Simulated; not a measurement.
# BeF (doublet): wB97M-V, B2PLYP, RPA-PBE over a scan of the distance F1–Be2, cc-pVTZ

An exercise on one series of results from a longer session: the logs are not shown, and one member is left open.

Computed with an electronic-structure code, Gaussian basis. Level: cc-pVTZ, all electrons in the functionals, frozen cores in the correlation of double hybrids and RPA.

To be run: wB97M-V, B2PLYP, RPA-PBE, at 1.210 Å; 1.370 Å; 1.477 Å; 1.917 Å; 2.510 Å; 3.647 Å.

21 further runs of the same task are left out: 10 for a known fault of the program, 9 that didn't finish, 2 set aside as unsound or not needed.

### The geometry

The geometry derives from a PBE0/def2-TZVP stationary point (not a proven minimum). One bond is set to the value named and the two fragments are kept rigid.

2 atoms, charge 0, spin multiplicity 2.

Atoms are counted from 1 here; the program's logs count them from 0.

Bond lengths: F1–Be2 1.370 Å.

No dispersion term is added; wB97M-V holds VV10 nonlocal correlation.

The geometry shown and the zero of energy belong to the point 1.370 Å. The yardstick, UCCSDT(Q), and other wave-function levels (R restricted, U unrestricted, valence and pair active spaces) come from earlier runs.

The first run:

Contents of in.yaml:

```yaml
crystal:
  periodic: [false, false, false]
  atoms:
    - {symbol: F, position_ang: [0.000000, 0.000000, 0.000000]}
    - {symbol: Be, position_ang: [0.000000, 0.000000, 1.210000]}
basis:
  gaussian: {orbitals: cc-pVTZ}
magnetization: {spin_polarized: true, initial_magnetization: 1}
hamiltonian: {xc: {name: wB97M-V}}
output: {forces: true, orbitals: {seedname: orbitals}}
```

On the command line:

```console
$ dft run in.yaml --threads 1 --pin off --events-out ev --progress --plain --max-ram 2393MiB
```

Among the steps run: wB97M-V, 1.210 Å; wB97M-V, 1.370 Å; wB97M-V, 1.477 Å; wB97M-V, 1.917 Å; wB97M-V, 2.510 Å; wB97M-V, 3.647 Å; B2PLYP, 1.210 Å; B2PLYP, 1.370 Å; B2PLYP, 1.477 Å; B2PLYP, 1.917 Å; B2PLYP, 2.510 Å; B2PLYP, 3.647 Å; RPA-PBE, 1.210 Å; RPA-PBE, 1.370 Å; RPA-PBE, 1.477 Å; RPA-PBE, 1.917 Å; RPA-PBE, 2.510 Å; RPA-PBE, 3.647 Å.

One of the session's tables, all rows but one given; the rest of the session is left out.

| level | 1.210 Å | 1.477 Å | 1.917 Å | 3.647 Å |
| --- | --- | --- | --- | --- |
| UCCSDT(Q) | 62.9 | 15.6 | 209.9 | 548.2 |
| wB97M-V | 58.9 | 16.5 | 207.6 | 560.0 |
| B2PLYP | 60.0 | 16.5 | 210.1 | 583.3 |
| RPA-PBE | ? | ? | ? | ? |

**Question.** Estimate the row for RPA-PBE.

The run gave: 1.210 Å: 66.5; 1.477 Å: 13.6; 1.917 Å: 199.8; 3.647 Å: 472.9. In the column «1.210 Å» it is the highest.

To keep in mind: Energies in kJ/mol, counted from 1.370 Å; blanks weren't run or aren't comparable.

Timing: 24 timed runs behind this (inputs of 2 atoms) needed 1.7 s to 3.9 min of wall time each (median 5.2 s), on one thread of Intel Xeon at 2.5 GHz. Of these: B2PLYP/cc-pVTZ (6 runs), 1.8 to 7 s each; wB97M-V/cc-pVTZ (6 runs), 3.8 to 12 s each; CCSDT(Q)/cc-pVTZ (6 runs), 2 to 3.9 min each. The times give a sense of scale, and aren't a controlled comparison. The hosts were shared with other jobs. The program was a development build.
